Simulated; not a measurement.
C2H4ClFO, SMILES `OC(Cl)CF` from Hartree–Fock to CCSD(T)

| atom | x (Å) | y (Å) | z (Å) |
| --- | --- | --- | --- |
| O1 | -0.4335 | -0.9308 | -1.2018 |
| C2 | 0.4565 | -0.1978 | -0.4633 |
| Cl3 | 1.6259 | -1.2639 | 0.4267 |
| C4 | -0.2292 | 0.7140 | 0.5278 |
| F5 | -1.1117 | -0.0261 | 1.2865 |
| H6 | -1.0611 | -1.3397 | -0.5930 |
| H7 | 1.0696 | 0.3838 | -1.1511 |
| H8 | 0.4901 | 1.1969 | 1.1905 |
| H9 | -0.8067 | 1.4638 | -0.0223 |

The species carries charge 0 and has multiplicity 1. Geometry: relaxed with PBE0-D4/def2-TZVP. It is one conformer, not always the lowest. Frozen core, restricted reference. CBS rows extrapolate triple and quadruple zeta; past MP2 they add the triple-zeta difference.

```tsv
basis	HF (Eh)	MP2 corr.	CCSD corr.	(T)	CCSD(T) total
def2-SVP	-711.51068	?	?	-0.01946	?
def2-TZVPP	-711.97781	-1.01652	?	-0.03967	?
def2-QZVPP	-712.00192	-1.10247	–	–	–
CBS(def2)	?	-1.16613	-1.20013	as TZ	?
```

Task: Fill in the withheld values. (An estimate is asked.)

Result: The calculation gave: def2-SVP MP2 corr.: -0.77985; def2-SVP CCSD corr.: -0.82040; def2-SVP CCSD(T) total: -712.35054; def2-TZVPP CCSD corr.: -1.05052; def2-TZVPP CCSD(T) total: -713.06800; CBS(def2) HF (Eh): -712.00524; CBS(def2) CCSD(T) total: -713.24504.

Wall-clock times of runs on this molecule (9 atoms): PBE0-D4/def2-SVP single point, 0.6 s; PBE0-D4/def2-TZVPP single point, 1.6 s; PBE0-D4/def2-QZVPP single point, 4.1 s; MP2/def2-QZVPP single point, 12 s; CCSD(T)/def2-TZVPP single point, 51 s; PBE0-D4/def2-TZVP vibrational analysis, 72 s. They ran on 4 threads of Intel Xeon Platinum 8581C. The hosts were shared, and the program was a development build.
